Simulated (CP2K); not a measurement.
# One shape, several levels: PH3 (phosphine)

We compute a comparison of 3 runs (HF/STO-3G, B3LYP/6-31G*, AM1) of PH3 (phosphine). 

Program for the calculation: CP2K 2026.2.

5 further runs of the same task are left out: 3 that didn't finish, 2 set aside as unsound or not needed.

### 1 The system as given

The species is PH3 (4 atoms), meant as a singlet with charge 0. SMILES: `P`. The P1–H4 distance was set to 2.130 Å, away from the relaxed value. At this shape a bond of the SMILES string is far longer than usual.

Bond lengths: P1–H2 1.420 Å, P1–H3 1.420 Å. Angles: H2–P1–H3 93.1°. A long bond or contact: P1–H4 2.130 Å.

### 2 A single-point energy at HF/STO-3G (run 1)

Input file job.inp:

```
&GLOBAL
   PROJECT_NAME job
   RUN_TYPE ENERGY
   PRINT_LEVEL MEDIUM
&END GLOBAL

&FORCE_EVAL
   METHOD Quickstep
   &DFT
      BASIS_SET_FILE_NAME ./sto_3g.basis
      POTENTIAL_FILE_NAME POTENTIAL
      &QS
         METHOD GAPW
         EPS_DEFAULT 1.0E-10
      &END QS
      &MGRID
         CUTOFF 280
         REL_CUTOFF 50
         NGRIDS 4
      &END MGRID
      &POISSON
         PERIODIC NONE
         POISSON_SOLVER MULTIPOLE
      &END POISSON
      &SCF
         SCF_GUESS ATOMIC
         EPS_SCF 1.0E-06
         MAX_SCF 50
         &OT
            MINIMIZER DIIS
            PRECONDITIONER FULL_ALL
         &END OT
         &OUTER_SCF
            EPS_SCF 1.0E-06
            MAX_SCF 8
         &END OUTER_SCF
      &END SCF
      &XC
         &XC_FUNCTIONAL NONE
         &END XC_FUNCTIONAL
         &HF
            FRACTION 1
            &SCREENING
               EPS_SCHWARZ 1.0E-10
            &END SCREENING
            &MEMORY
               MAX_MEMORY 1050
            &END MEMORY
         &END HF
      &END XC
      &PRINT
         &MOMENTS
            PERIODIC F
            REFERENCE COM
            MAX_MOMENT 1
         &END MOMENTS
         &MO_CUBES
            NLUMO 1
            NHOMO -1
            WRITE_CUBE F
         &END MO_CUBES
         &LOWDIN ON
         &END LOWDIN
         &HIRSHFELD OFF
         &END HIRSHFELD
      &END PRINT
   &END DFT
   &SUBSYS
      &CELL
         ABC 8.6 9.4 8.8
         PERIODIC NONE
      &END CELL
      &COORD
         P      4.833300     3.855754     3.948174
         H      5.118200     4.148254     5.307974
         H      3.481800     3.519254     4.223774
         H      4.357352     5.880747     3.492026
      &END COORD
      &KIND P
         BASIS_SET STO-3G
         POTENTIAL ALL
         LEBEDEV_GRID 194
         RADIAL_GRID 100
      &END KIND
      &KIND H
         BASIS_SET STO-3G
         POTENTIAL ALL
         LEBEDEV_GRID 194
         RADIAL_GRID 100
      &END KIND
   &END SUBSYS
&END FORCE_EVAL
```

On the command line:

```bash
$ OMP_NUM_THREADS=1 cp2k.psmp -i job.inp -o job.out
```

Standard output:

```text
CP2K| version string:                                       CP2K version 2026.2
[...]
 GLOBAL| Method name                                                        CP2K
[...]
 GLOBAL| Run type                                                         ENERGY
[...]
 DFT| Spin restricted Kohn-Sham (RKS) calculation                            RKS
 DFT| Multiplicity                                                             1
[...]
 DFT| Charge                                                                   0
[...]
 QS| Method:                                                                GAPW
[...]
 QS| Density cutoff [a.u.]:                                                140.0
[...]
 QS| Relative density cutoff [a.u.]:                                        25.0
[...]
                             - Atoms:                                          4
[...]
                             - Spherical basis functions:                     12
[...]
 Number of electrons:                                                         18
[...]
     1 OT DIIS     0.15E+00    0.2     1.09844482      -321.2829293441 -3.21E+02
[...]
     6 OT DIIS     0.15E+00    0.1     0.00000024      -338.4867705511 -2.18E-11
  *** SCF run converged in     6 steps ***
[...]
  Overlap energy of the core charge distribution:               0.00000017175512
  Self energy of the core charge distribution:               -151.83916175828861
  Core Hamiltonian energy:                                   -187.02607455259644
  Hartree energy:                                              33.49248162908781
  Exchange-correlation energy:                                  0.00000000000000
  Hartree-Fock Exchange energy:                               -23.71517297452945
[...]
                     Mulliken Population Analysis
 #  Atom  Element  Kind  Atomic population                           Net charge
       1     P        1         14.626702                              0.373298
       2     H        2          1.113687                             -0.113687
       3     H        2          1.113738                             -0.113738
       4     H        2          1.145873                             -0.145873
 # Total charge                             18.000000                 -0.000000
[...]
  Dipole moment [Debye]
    X= -0.1671023E+00 Y= -0.6211191E+00 Z=  0.6124403E+00  Total=      0.8881415
[...]
 HOMO - LUMO gap [eV] :   13.052261
 ENERGY| Total FORCE_EVAL ( QS ) energy [hartree]           -338.486770551077029
[...]
```

Wall time 6.3 s (1 thread of AMD EPYC 9R45 (Zen 5), shared host); peak memory 0.45 GiB.

### 3 A single-point energy at B3LYP/6-31G(d) (spherical functions) (run 2)

Input file gas.inp:

```
&GLOBAL
    PROJECT gas
    RUN_TYPE ENERGY
    PRINT_LEVEL MEDIUM
&END

&FORCE_EVAL
    METHOD Quickstep
    &DFT
        BASIS_SET_FILE_NAME ./6_31gs.basis
        POTENTIAL_FILE_NAME POTENTIAL
        CHARGE 0
        MULTIPLICITY 1
        &QS
            METHOD GAPW
            EPS_DEFAULT 1.0E-10
        &END
        &MGRID
            CUTOFF 280
            REL_CUTOFF 50
            NGRIDS 4
        &END
        # isolated system
        &POISSON
            PERIODIC NONE
            POISSON_SOLVER MULTIPOLE
        &END
        &SCF
            SCF_GUESS ATOMIC
            EPS_SCF 1.0E-07
            MAX_SCF 150
            ADDED_MOS 10
            &DIAGONALIZATION
                ALGORITHM STANDARD
            &END
            &MIXING
                METHOD DIRECT_P_MIXING
                ALPHA 0.4
            &END
        &END
        &XC
            &XC_FUNCTIONAL
                &HYB_GGA_XC_B3LYP
                &END
            &END
            &HF
                FRACTION 0.2
                &SCREENING
                    EPS_SCHWARZ 1.0E-10
                    SCREEN_ON_INITIAL_P F
                &END
                &INTERACTION_POTENTIAL
                    POTENTIAL_TYPE COULOMB
                &END
                &MEMORY
                    MAX_MEMORY 1050
                &END
            &END
        &END
        &PRINT
            &MOMENTS
                PERIODIC F
                REFERENCE COM
                MAX_MOMENT 1
            &END
            &MO ON
                ENERGIES T
                OCCUPATION_NUMBERS T
                NDIGITS 6
                &EACH
                    QS_SCF 0
                &END
                ADD_LAST NUMERIC
            &END
            &LOWDIN ON
            &END
            &HIRSHFELD OFF
            &END
        &END
    &END
    &SUBSYS
        &CELL
            ABC [angstrom] 8.6 9.4 8.8
            PERIODIC NONE
        &END
        &COORD
            P      4.833300     3.855754     3.948174
            H      5.118200     4.148254     5.307974
            H      3.481800     3.519254     4.223774
            H      4.357352     5.880747     3.492026
        &END
        &KIND P
            BASIS_SET 6-31Gs
            POTENTIAL ALL
            LEBEDEV_GRID 194
            RADIAL_GRID 100
        &END
        &KIND H
            BASIS_SET 6-31Gs
            POTENTIAL ALL
            LEBEDEV_GRID 194
            RADIAL_GRID 100
        &END
    &END
&END
```

On the command line:

```bash
$ OMP_NUM_THREADS=1 cp2k.psmp gas.inp > gas.out
```

Standard output:

```text
CP2K| version string:                                       CP2K version 2026.2
[...]
 GLOBAL| Method name                                                        CP2K
[...]
 GLOBAL| Run type                                                         ENERGY
[...]
 DFT| Spin restricted Kohn-Sham (RKS) calculation                            RKS
 DFT| Multiplicity                                                             1
[...]
 DFT| Charge                                                                   0
[...]
 FUNCTIONAL| HYB_GGA_XC_B3LYP:
[...]
 QS| Method:                                                                GAPW
[...]
 QS| Density cutoff [a.u.]:                                                140.0
[...]
 QS| Relative density cutoff [a.u.]:                                        25.0
[...]
                             - Atoms:                                          4
[...]
                             - Spherical basis functions:                     24
[...]
 Number of electrons:                                                         18
[...]
     1 P_Mix/Diag. 0.40E+00    0.9     0.32109156      -342.9493757189 -3.43E+02
[...]
    13 DIIS/Diag.  0.11E-06    0.5     0.00000006      -343.0662700765 -2.27E-13
  *** SCF run converged in    13 steps ***
[...]
  Overlap energy of the core charge distribution:               0.00000017175512
  Self energy of the core charge distribution:               -151.83916175828861
  Core Hamiltonian energy:                                   -192.44754888643243
  Hartree energy:                                              42.05733729876573
  Exchange-correlation energy:                                 -6.03053463873090
  Hartree-Fock Exchange energy:                                -4.70267463086524
[...]
                     Mulliken Population Analysis
 #  Atom  Element  Kind  Atomic population                           Net charge
       1     P        1         15.031726                             -0.031726
       2     H        2          0.972278                              0.027722
       3     H        2          0.972544                              0.027456
       4     H        2          1.023453                             -0.023453
 # Total charge                             18.000000                  0.000000
[...]
  Dipole moment [Debye]
    X= -0.4147475E+00 Y= -0.4269422E+00 Z=  0.8742167E+00  Total=      1.0576153
 ENERGY| Total FORCE_EVAL ( QS ) energy [hartree]           -343.066270076509284
[...]
```

Wall time 8.1 s (1 thread of AMD EPYC 9R45 (Zen 5), shared host); peak memory 0.49 GiB.

### 4 The energy at AM1 (run 3)

Input file calc.inp:

```
&GLOBAL
   PROJECT calc
   RUN_TYPE ENERGY
   PRINT_LEVEL MEDIUM
&END GLOBAL

&FORCE_EVAL
   METHOD QUICKSTEP
   &DFT
      &QS
         METHOD AM1
         EPS_DEFAULT 1.0E-10
         &SE
            &COULOMB
               CUTOFF [angstrom] 50
               RC_RANGE [angstrom] 0
            &END COULOMB
            &EXCHANGE
               CUTOFF [angstrom] 50
               RC_RANGE [angstrom] 0
            &END EXCHANGE
         &END SE
      &END QS
      &POISSON
         PERIODIC NONE
         POISSON_SOLVER ANALYTIC
      &END POISSON
      ! self-consistent field
      &SCF
         SCF_GUESS ATOMIC
         EPS_SCF 1.0E-07
         MAX_SCF 100
         &DIAGONALIZATION
            ALGORITHM STANDARD
         &END DIAGONALIZATION
         &MIXING
            METHOD DIRECT_P_MIXING
            ALPHA 0.4
         &END MIXING
      &END SCF
      ! extra output
      &PRINT
         &MOMENTS
            PERIODIC F
            REFERENCE COM
            MAX_MOMENT 1
         &END MOMENTS
         &MO ON
            ENERGIES T
            OCCUPATION_NUMBERS T
            NDIGITS 6
            &EACH
               QS_SCF 0
            &END EACH
            ADD_LAST NUMERIC
         &END MO
         &HIRSHFELD OFF
         &END HIRSHFELD
      &END PRINT
   &END DFT
   &SUBSYS
      &CELL
         ABC 11.6 12.4 11.8
         PERIODIC NONE
      &END CELL
      &COORD
         P      0.504648    -1.001493    -0.180752
         H      0.789548    -0.708993     1.179048
         H     -0.846852    -1.337993     0.094848
         H      0.028700     1.023500    -0.636900
      &END COORD
      &TOPOLOGY
         &CENTER_COORDINATES
         &END CENTER_COORDINATES
      &END TOPOLOGY
   &END SUBSYS
&END FORCE_EVAL
```

On the command line:

```bash
$ OMP_NUM_THREADS=1 cp2k.psmp calc.inp > calc.out
```

Standard output:

```text
CP2K| version string:                                       CP2K version 2026.2
[...]
 GLOBAL| Method name                                                        CP2K
[...]
 GLOBAL| Run type                                                         ENERGY
[...]
                             - Atoms:                                          4
[...]
                             - Spherical basis functions:                      7
[...]
 Number of electrons:                                                          8
[...]
     1 P_Mix/Diag. 0.40E+00    0.0     0.94833783        -4.7871217641 -4.79E+00
[...]
    21 DIIS/Diag.  0.71E-07    0.0     0.00000009        -6.0749173427 -8.79E-14
  *** SCF run converged in    21 steps ***
  Core-core repulsion energy [eV]:                            128.08440405878031
  Core Hamiltonian energy [eV]:                              -239.90318066867408
  Two-electron integral energy [eV]:                         -106.97626219851489
  Electronic energy [eV]:                                    -293.39131176793154
  Total energy [eV]:                                         -165.30690770915120
  Atomic reference energy [eV]:                               168.68121073795047
  Heat of formation [kcal/mol]:                                77.81328256007872
[...]
 SE_DIPOLE| Moment [Debye]          1.56065061      -1.58098643      -1.43845673
 SE_DIPOLE| Derivative [a.u.]       0.00000000       0.00000000       0.00000000
 ENERGY| Total FORCE_EVAL ( QS ) energy [hartree]             -6.074917342703328
[...]
```

Run time: 0.76 s. Hardware: 1 thread of AMD EPYC 9R45 (Zen 5), shared host; peak memory 0.19 GiB.

### 5 The series

```
run                               level  SCF convergence threshold  iteration cap  energy (Eh)  dipole moment (D)  HOMO energy (eV)  LUMO energy (eV)  wall time
  1                           HF/STO-3G                      1e-06             50  -338.486771               0.89             -7.15              5.90      6.3 s
  2  B3LYP/6-31G* (spherical functions)                      1e-07            150  -343.066270               1.06             -7.58             -2.20      8.1 s
  3                                 AM1                      1e-07            100    -6.074917               2.65             -9.77                 –     0.76 s
```

### 6 What came out

| quantity | value |
| --- | --- |
| run 3: total energy | -6.07492 Eh |
| run 3: dipole moment | 2.65 D |
| run 3: HOMO energy | -9.77 eV |
| run 3: heat of formation | 77.8 kcal/mol |

In words: The dipole moment (its size) runs from 0.89 D (HF/STO-3G) to 2.65 D (AM1). The two ends differ in method and basis and Hamiltonian. In run 1 the basis is minimal, so the values are rough. All runs together took 15 s, the longest 8.1 s.
